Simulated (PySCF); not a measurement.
Isomers of C7H8. Computed with PySCF 2.14.0, density-fitted response routines, TDDFT CAM-B3LYP/def2-SVPD, vertical, gas phase, core orbitals frozen in the response. Geometries: PBE0-D3(BJ)/def2-SVP; one conformer of each isolated species. Triplets are in the Tamm–Dancoff approximation.

A. `C1=C[C@H]2C=C[C@@H]1C2`
B. `[C@H]12C[C@@H]2[C@@H](C1)C#C`
C. `C1[C@H]2[C@@H]3[C@H]2[C@@H]2[C@H]1[C@H]32`

Lowest singlet levels (six at most, fewer where fewer were computed) with oscillator strengths:

1. 6.39 eV (f 0.000); 6.64 eV (f 0.004); 6.65 eV (f 0.001); 7.43 eV (f 0.009); 7.56 eV (f 0.054); 7.59 eV (f 0.030)
2. 6.47 eV (f 0.000); 6.80 eV (f 0.000); 7.18 eV (f 0.000); 7.38 eV (f 0.005); 7.70 eV (f 0.000); 7.83 eV (f 0.001); T1 6.27 eV
3. 5.21 eV (f 0.000); 6.09 eV (f 0.027); 6.53 eV (f 0.017); 7.08 eV (f 0.182); 7.08 eV (f 0.038); 7.20 eV (f 0.000); T1 3.53 eV

Question: Match each spectrum to its molecule.

Answer: 1 = B, 2 = C, 3 = A.
- A: S1 at 5.21 eV, HOMO→LUMO (98%); Löwdin shares by element: HOMO carbon 86% or more; LUMO carbon 66% or more (atoms not listed hold the other 34%); HOMO -7.81 and LUMO 0.75 eV; point group C2v, 2 of its 6 listed states under f = 0.0005.
- B: S1 at 6.39 eV, HOMO→LUMO+1 (25%), HOMO→LUMO+5 (12%), HOMO-1→LUMO+4 (11%); Löwdin shares by element: HOMO carbon 73% or more (atoms not listed hold the other 27%); LUMO hydrogen 22% or more, carbon 19% or more (atoms not listed hold the other 59%); HOMO -8.88 and LUMO 1.43 eV.
- C: S1 at 6.47 eV, HOMO→LUMO (94%); Löwdin shares by element: HOMO carbon 75% or more (atoms not listed hold the other 25%); LUMO carbon 30% or more (atoms not listed hold the other 70%); HOMO -7.81 and LUMO 1.55 eV; point group C2v, 4 of its 6 listed states under f = 0.0005.
B and C have S1 within 0.09 eV of each other; their strongest listed levels stand at 7.56 eV (f 0.054) and 7.38 eV (f 0.005).

Timing: 3 timed runs behind this (TDDFT CAM-B3LYP/def2-SVPD; inputs of 15 atoms) needed 85 s to 1.7 min of wall time each, on one thread (processor not recorded).
